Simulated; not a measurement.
Input (BHLYP/def2-TZVPD):

Input:
```yaml
crystal:
  periodic: [false, false, false]
  atoms:
    - {symbol: Si, position_ang: [-0.00000000, -0.00000000, -0.57233761]}
    - {symbol: O, position_ang: [0.00000000, 0.00000000, 1.00159081]}
basis:
  gaussian:
    orbitals: def2-TZVPD
hamiltonian:
  xc: {name: BHLYP}
total_charge: 1
magnetization: {spin_polarized: true, initial_magnetization: 1}
```

End of the output:

```
integrals: 0.01 GiB planned
520 factors; their error is unknown
mean field: 0.22 GiB planned
mean field evaluation 1: about -9887.9818 eV, gradient 8.0e1 eV
mean field evaluation 2: about -9706.4585 eV, gradient 1.5e2 eV
mean field evaluation 4: about -9912.7809 eV, gradient 4.5e0 eV
mean field evaluation 8: about -9913.2463 eV, gradient 3.1e-1 eV
mean field evaluation 16: about -9913.2783 eV, gradient 1.1e-3 eV
mean field evaluation 32: about -9913.4789 eV, gradient 4.4e-2 eV
mean field -9913.47901608 eV, -364.3136342433 hartree, gradient 2.9e-6 eV, S^2 0.754020; 3 other end points of the search recorded, 0 dependent functions left out
reference -9913.47913331 eV, -364.3136385516 hartree; 11, 10 occupied and 72, 73 virtual orbitals, 520 factors
Total energy: -9913.47913331 eV, -364.3136385516 hartree
```
